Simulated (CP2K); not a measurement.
# One shape, several levels: singlet AlNH2Cl−

Wanted: a comparison of 4 runs (BLYP-D3(BJ)/DZVP-MOLOPT-SR-GTH, PBE/DZVP-MOLOPT-SR-GTH, PBE/TZV2P-MOLOPT-PBE-GTH, revPBE-D3(BJ)/TZV2P-MOLOPT-PBE-GTH) of singlet AlNH2Cl−. 

The calculation is run with CP2K 2026.2.

## (1) Starting point

The species is AlNH2Cl− (5 atoms), meant as a singlet with charge -1. SMILES of the parent species: `[NH2][Al][Cl]`. The shape is that of a PBE0-D4/def2-TZVP optimisation. This is one conformer, not always the lowest. That shape belongs to the parent species and isn't relaxed for this state.

Bond lengths: N1–Al2 1.765 Å, Al2–Cl3 2.116 Å, N1–H4 1.007 Å, N1–H5 1.009 Å. Angles: N1–Al2–Cl3 116.7°, Al2–N1–H4 124.9°, Al2–N1–H5 124.1°, H4–N1–H5 111.0°.

## (2) A single-point energy at BLYP-D3(BJ)/DZVP-MOLOPT-SR-GTH (core potential) (run 1)

qs.inp

```
&GLOBAL
  PROJECT_NAME qs
  RUN_TYPE ENERGY
  PRINT_LEVEL MEDIUM
&END GLOBAL
&FORCE_EVAL
  METHOD QS
  &DFT
    BASIS_SET_FILE_NAME BASIS_MOLOPT
    POTENTIAL_FILE_NAME GTH_POTENTIALS
    CHARGE -1
    &QS
      METHOD GPW
      EPS_DEFAULT 1.0E-10
    &END QS
    &MGRID
      CUTOFF 400
      REL_CUTOFF 50
      NGRIDS 4
    &END MGRID
    &POISSON
      PERIODIC NONE
      POISSON_SOLVER WAVELET
    &END POISSON
    &SCF
      SCF_GUESS ATOMIC
      EPS_SCF 1.0E-06
      MAX_SCF 40
      &OT
        MINIMIZER DIIS
        PRECONDITIONER FULL_ALL
      &END OT
      &OUTER_SCF
        EPS_SCF 1.0E-06
        MAX_SCF 10
      &END OUTER_SCF
    &END SCF
    &XC
      &XC_FUNCTIONAL BLYP
      &END XC_FUNCTIONAL
      &VDW_POTENTIAL
        POTENTIAL_TYPE PAIR_POTENTIAL
        &PAIR_POTENTIAL
          TYPE DFTD3(BJ)
          PARAMETER_FILE_NAME dftd3.dat
          REFERENCE_FUNCTIONAL BLYP
          R_CUTOFF 15
        &END PAIR_POTENTIAL
      &END VDW_POTENTIAL
    &END XC
    &PRINT
      &MOMENTS
        PERIODIC F
        REFERENCE COM
        MAX_MOMENT 1
      &END MOMENTS
      &MO_CUBES
        NLUMO 3
        NHOMO -1
        WRITE_CUBE F
      &END MO_CUBES
      &HIRSHFELD OFF
      &END HIRSHFELD
    &END PRINT
  &END DFT
  &SUBSYS
    &CELL
      ABC 13.2 13.2 13.2
      PERIODIC NONE
    &END CELL
    &COORD
      N     -0.549400     0.461700    -0.232000
      Al     0.402600    -0.291600     1.049100
      Cl     1.907000    -1.649700     0.440800
      H     -1.293600     1.123300    -0.083500
      H     -0.416600     0.282700    -1.215900
    &END COORD
    &TOPOLOGY
      &CENTER_COORDINATES
      &END CENTER_COORDINATES
    &END TOPOLOGY
    &KIND N
      BASIS_SET DZVP-MOLOPT-SR-GTH-q5
      POTENTIAL GTH-BLYP-q5
    &END KIND
    &KIND Al
      BASIS_SET DZVP-MOLOPT-SR-GTH-q3
      POTENTIAL GTH-BLYP-q3
    &END KIND
    &KIND Cl
      BASIS_SET DZVP-MOLOPT-SR-GTH-q7
      POTENTIAL GTH-BLYP-q7
    &END KIND
    &KIND H
      BASIS_SET DZVP-MOLOPT-SR-GTH-q1
      POTENTIAL GTH-BLYP-q1
    &END KIND
  &END SUBSYS
&END FORCE_EVAL
```

The run is started by

```bash
$ OMP_NUM_THREADS=1 cp2k.psmp -i qs.inp -o qs.out
```

The log of the run:

```text
CP2K| version string:                                       CP2K version 2026.2
[...]
 GLOBAL| Method name                                                        CP2K
[...]
 GLOBAL| Run type                                                         ENERGY
[...]
 DFT| Spin restricted Kohn-Sham (RKS) calculation                            RKS
 DFT| Multiplicity                                                             1
[...]
 DFT| Charge                                                                  -1
[...]
 FUNCTIONAL| BECKE88:
 FUNCTIONAL| LYP:
[...]
 QS| Method:                                                                 GPW
[...]
 QS| Density cutoff [a.u.]:                                                200.0
[...]
 QS| Relative density cutoff [a.u.]:                                        25.0
[...]
                             - Atoms:                                          5
[...]
                             - Spherical basis functions:                     49
[...]
 Number of electrons:                                                         18
[...]
     1 OT DIIS     0.15E+00    3.9     0.26982699       -26.2952610510 -2.63E+01
[...]
     2 OT DIIS     0.15E+00    3.1     0.00000090       -28.1548775561 -1.82E-10
  *** SCF run converged in     2 steps ***
[...]
  Overlap energy of the core charge distribution:               0.00000020436146
  Self energy of the core charge distribution:                -67.10801593714440
  Core Hamiltonian energy:                                     17.67516589993756
  Hartree energy:                                              28.40369039778967
  Exchange-correlation energy:                                 -7.11793746873956
  Dispersion energy:                                           -0.00778065235257
  Total energy:                                               -28.15487755614784
[...]
                     Mulliken Population Analysis
 #  Atom  Element  Kind  Atomic population                           Net charge
       1     N        1          5.333712                             -0.333712
       2     Al       2          3.329690                             -0.329690
       3     Cl       3          7.452649                             -0.452649
       4     H        4          0.938673                              0.061327
       5     H        4          0.945276                              0.054724
 # Total charge                             18.000000                 -1.000000
[...]
 HOMO - LUMO gap [eV] :    2.525013
 ENERGY| Total FORCE_EVAL ( QS ) energy [hartree]            -28.154877556147841
[...]
```

Wall time 2.2 min (1 thread of Arm Neoverse V1, shared host); peak memory 1.4 GiB.

## (3) The energy at PBE/DZVP-MOLOPT-SR-GTH (core potential) (run 2)

mol.inp

```
&GLOBAL
    PROJECT mol
    RUN_TYPE ENERGY
    PRINT_LEVEL MEDIUM
&END GLOBAL

&FORCE_EVAL
    METHOD QS
    &DFT
        BASIS_SET_FILE_NAME BASIS_MOLOPT
        POTENTIAL_FILE_NAME GTH_POTENTIALS
        CHARGE -1
        MULTIPLICITY 1
        &QS
            METHOD GPW
            EPS_DEFAULT 1.0E-10
        &END QS
        &MGRID
            CUTOFF 400
            REL_CUTOFF 50
            NGRIDS 4
        &END MGRID
        &POISSON
            PERIODIC NONE
            POISSON_SOLVER WAVELET
        &END POISSON
        ! SCF settings
        &SCF
            SCF_GUESS ATOMIC
            EPS_SCF 1.0E-06
            MAX_SCF 150
            ADDED_MOS 3
            &DIAGONALIZATION
                ALGORITHM STANDARD
            &END DIAGONALIZATION
            &MIXING
                METHOD BROYDEN_MIXING
                ALPHA 0.3
                NBUFFER 8
            &END MIXING
        &END SCF
        ! exchange and correlation
        &XC
            &XC_FUNCTIONAL PBE
            &END XC_FUNCTIONAL
        &END XC
        ! extra output
        &PRINT
            &MOMENTS
                PERIODIC F
                REFERENCE COM
                MAX_MOMENT 1
            &END MOMENTS
            &MO ON
                ENERGIES T
                OCCUPATION_NUMBERS T
                NDIGITS 6
                &EACH
                    QS_SCF 0
                &END EACH
                ADD_LAST NUMERIC
            &END MO
            &HIRSHFELD OFF
            &END HIRSHFELD
        &END PRINT
    &END DFT
    ! atoms, cell and kinds
    &SUBSYS
        &CELL
            ABC [angstrom] 13.2 13.2 13.2
            PERIODIC NONE
        &END CELL
        &COORD
            UNIT bohr
            N     -1.0382155     0.8724866    -0.4384165
            Al     0.7608037    -0.5510441     1.9825117
            Cl     3.6037077    -3.1174812     0.8329913
            H     -2.4445497     2.1227294    -0.1577921
            H     -0.7872599     0.5342256    -2.2977180
        &END COORD
        &TOPOLOGY
            &CENTER_COORDINATES
            &END CENTER_COORDINATES
        &END TOPOLOGY
        &KIND N
            BASIS_SET DZVP-MOLOPT-SR-GTH-q5
            POTENTIAL GTH-PBE-q5
        &END KIND
        &KIND Al
            BASIS_SET DZVP-MOLOPT-SR-GTH-q3
            POTENTIAL GTH-PBE-q3
        &END KIND
        &KIND Cl
            BASIS_SET DZVP-MOLOPT-SR-GTH-q7
            POTENTIAL GTH-PBE-q7
        &END KIND
        &KIND H
            BASIS_SET DZVP-MOLOPT-SR-GTH-q1
            POTENTIAL GTH-PBE-q1
        &END KIND
    &END SUBSYS
&END FORCE_EVAL
```

The run is started by

```bash
$ OMP_NUM_THREADS=1 cp2k.psmp -i mol.inp > mol.out 2>&1
```

The log of the run:

```text
CP2K| version string:                                       CP2K version 2026.2
[...]
 GLOBAL| Method name                                                        CP2K
[...]
 GLOBAL| Run type                                                         ENERGY
[...]
 DFT| Spin restricted Kohn-Sham (RKS) calculation                            RKS
 DFT| Multiplicity                                                             1
[...]
 DFT| Charge                                                                  -1
[...]
 FUNCTIONAL| PBE:
 QS| Method:                                                                 GPW
[...]
 QS| Density cutoff [a.u.]:                                                200.0
[...]
 QS| Relative density cutoff [a.u.]:                                        25.0
[...]
                             - Atoms:                                          5
[...]
                             - Spherical basis functions:                     49
[...]
 Number of electrons:                                                         18
[...]
     1 NoMix/Diag. 0.30E+00    4.1     0.78369268       -28.2133442002 -2.82E+01
[...]
    21 Broy./Diag. 0.30E+00    4.1     0.00000075       -28.2263139325  9.59E-06
  *** SCF run converged in    21 steps ***
[...]
  Overlap energy of the core charge distribution:               0.00000021853298
  Self energy of the core charge distribution:                -67.02723039032767
  Core Hamiltonian energy:                                     17.61077849277711
  Hartree energy:                                              28.37441949872351
  Exchange-correlation energy:                                 -7.18428175221556
  Total energy:                                               -28.22631393250961
[...]
                     Mulliken Population Analysis
 #  Atom  Element  Kind  Atomic population                           Net charge
       1     N        1          5.317062                             -0.317062
       2     Al       2          3.373625                             -0.373625
       3     Cl       3          7.434031                             -0.434031
       4     H        4          0.934796                              0.065204
       5     H        4          0.940485                              0.059515
 # Total charge                             18.000000                 -1.000000
[...]
  Dipole moment [Debye]
    X=  0.6525045E+00 Y= -0.7790831E+00 Z= -0.3245741E+01  Total=      3.4011129
 ENERGY| Total FORCE_EVAL ( QS ) energy [hartree]            -28.226313932509612
[...]
```

Wall time 87 s (1 thread of Arm Neoverse V1, shared host); peak memory 2.7 GiB.

Run 3 isn't shown in full; the table further down has it.

## (4) The energy at revPBE-D3(BJ)/TZV2P-MOLOPT-PBE-GTH (core potential) (run 4)

calc.inp

```
&GLOBAL
 PROJECT calc
 RUN_TYPE ENERGY
 PRINT_LEVEL MEDIUM
&END GLOBAL

&FORCE_EVAL
 METHOD QUICKSTEP
 &DFT
  BASIS_SET_FILE_NAME BASIS_MOLOPT_UZH
  POTENTIAL_FILE_NAME POTENTIAL_UZH
  CHARGE -1
  # Quickstep
  &QS
   METHOD GPW
   EPS_DEFAULT 1.0E-10
  &END QS
  &MGRID
   CUTOFF 400
   REL_CUTOFF 50
   NGRIDS 4
  &END MGRID
  &POISSON
   PERIODIC NONE
   POISSON_SOLVER WAVELET
  &END POISSON
  &SCF
   SCF_GUESS ATOMIC
   EPS_SCF 1.0E-06
   MAX_SCF 80
   ADDED_MOS 10
   &DIAGONALIZATION
    ALGORITHM STANDARD
   &END DIAGONALIZATION
   &MIXING
    METHOD BROYDEN_MIXING
    ALPHA 0.3
    NBUFFER 8
   &END MIXING
  &END SCF
  # exchange and correlation
  &XC
   &XC_FUNCTIONAL
    &PBE
     PARAMETRIZATION REVPBE
    &END PBE
   &END XC_FUNCTIONAL
   &VDW_POTENTIAL
    POTENTIAL_TYPE PAIR_POTENTIAL
    &PAIR_POTENTIAL
     TYPE DFTD3(BJ)
     PARAMETER_FILE_NAME dftd3.dat
     REFERENCE_FUNCTIONAL revPBE
     R_CUTOFF 15
    &END PAIR_POTENTIAL
   &END VDW_POTENTIAL
  &END XC
  # extra output
  &PRINT
   &MOMENTS
    PERIODIC F
    REFERENCE COM
    MAX_MOMENT 1
   &END MOMENTS
   &MO ON
    ENERGIES T
    OCCUPATION_NUMBERS T
    NDIGITS 6
    &EACH
     QS_SCF 0
    &END EACH
    ADD_LAST NUMERIC
   &END MO
   &HIRSHFELD OFF
   &END HIRSHFELD
  &END PRINT
 &END DFT
 # structure
 &SUBSYS
  # vacuum box
  &CELL
   ABC 13.2 13.2 13.2
   PERIODIC NONE
  &END CELL
  &COORD
   N      5.743900     7.324900     6.451400
   Al     6.695900     6.571600     7.732500
   Cl     8.200300     5.213500     7.124200
   H      4.999700     7.986500     6.599900
   H      5.876700     7.145900     5.467500
  &END COORD
  &KIND N
   BASIS_SET TZV2P-MOLOPT-PBE-GTH-q5
   POTENTIAL GTH-PBE-q5
  &END KIND
  &KIND Al
   BASIS_SET TZV2P-MOLOPT-PBE-GTH-q3
   POTENTIAL GTH-PBE-q3
  &END KIND
  &KIND Cl
   BASIS_SET TZV2P-MOLOPT-PBE-GTH-q7
   POTENTIAL GTH-PBE-q7
  &END KIND
  &KIND H
   BASIS_SET TZV2P-MOLOPT-PBE-GTH-q1
   POTENTIAL GTH-PBE-q1
  &END KIND
 &END SUBSYS
&END FORCE_EVAL
```

The run is started by

```bash
$ OMP_NUM_THREADS=1 cp2k.psmp -i calc.inp > calc.out 2>&1
```

The log of the run:

```text
CP2K| version string:                                       CP2K version 2026.2
[...]
 GLOBAL| Method name                                                        CP2K
[...]
 GLOBAL| Run type                                                         ENERGY
[...]
 DFT| Spin restricted Kohn-Sham (RKS) calculation                            RKS
 DFT| Multiplicity                                                             1
[...]
 DFT| Charge                                                                  -1
[...]
 FUNCTIONAL| PBE:
[...]
 QS| Method:                                                                 GPW
[...]
 QS| Density cutoff [a.u.]:                                                200.0
[...]
 QS| Relative density cutoff [a.u.]:                                        25.0
[...]
                             - Atoms:                                          5
[...]
                             - Spherical basis functions:                    115
[...]
 Number of electrons:                                                         18
[...]
     1 NoMix/Diag. 0.30E+00    4.4     0.92149630       -28.3907600626 -2.84E+01
[...]
    25 Broy./Diag. 0.30E+00    4.3     0.00000070       -28.2909513221  8.00E-07
  *** SCF run converged in    25 steps ***
[...]
  Overlap energy of the core charge distribution:               0.00000022583108
  Self energy of the core charge distribution:                -67.00356804787614
  Core Hamiltonian energy:                                     17.49241272121733
  Hartree energy:                                              28.43290536845511
  Exchange-correlation energy:                                 -7.20460258032283
  Dispersion energy:                                           -0.00809900936758
  Total energy:                                               -28.29095132206303
[...]
                     Mulliken Population Analysis
 #  Atom  Element  Kind  Atomic population                           Net charge
       1     N        1          5.175501                             -0.175501
       2     Al       2          3.312740                             -0.312740
       3     Cl       3          7.478684                             -0.478684
       4     H        4          0.987703                              0.012297
       5     H        4          1.045372                             -0.045372
 # Total charge                             18.000000                 -1.000000
[...]
  Dipole moment [Debye]
    X=  0.7137152E+00 Y= -0.8443241E+00 Z= -0.3426634E+01  Total=      3.6005684
 ENERGY| Total FORCE_EVAL ( QS ) energy [hartree]            -28.290951322063030
[...]
```

Run time: 1.8 min. Hardware: 1 thread of Arm Neoverse V1, shared host; peak memory 2.7 GiB.

## (5) The series

```tsv
run	level	core potential	iteration cap	energy (Eh)	HOMO energy (eV)	LUMO energy (eV)	HOMO–LUMO gap (eV)	wall time
1	BLYP-D3(BJ)/DZVP-MOLOPT-SR-GTH (core potential)	GTH-BLYP	40	-28.154878	2.50	5.02	2.53	2.2 min
2	PBE/DZVP-MOLOPT-SR-GTH (core potential)	GTH-PBE	150	-28.226314	2.33	4.79	2.46	87 s
3	PBE/TZV2P-MOLOPT-PBE-GTH (core potential)	GTH-PBE	30	-28.243261	1.83	4.24	2.40	2.5 min
4	revPBE-D3(BJ)/TZV2P-MOLOPT-PBE-GTH (core potential)	GTH-PBE	80	-28.290951	1.87	4.28	2.42	1.8 min
```

## (6) What came out

| quantity | value |
| --- | --- |
| run 4: total energy | -28.29095 Eh |
| run 4: HOMO energy | 1.87 eV |
| run 4: LUMO energy | 4.28 eV |
| run 4: HOMO–LUMO gap (to an unbound level, set by the basis) | 2.42 eV |
| run 4: dispersion energy | -21.26 kJ/mol |

The HOMO–LUMO gap runs from 2.40 eV (PBE/TZV2P-MOLOPT-PBE-GTH) to 2.53 eV (BLYP-D3(BJ)/DZVP-MOLOPT-SR-GTH). The two ends differ in method and basis. The empty levels of an anion lie above zero and hang on the basis. Totals of different functionals can't be ranked against each other. In all runs the HOMO lies above zero, from self-interaction, a short basis or an electron that isn't bound. All runs together took 7.9 min, the longest 2.5 min.
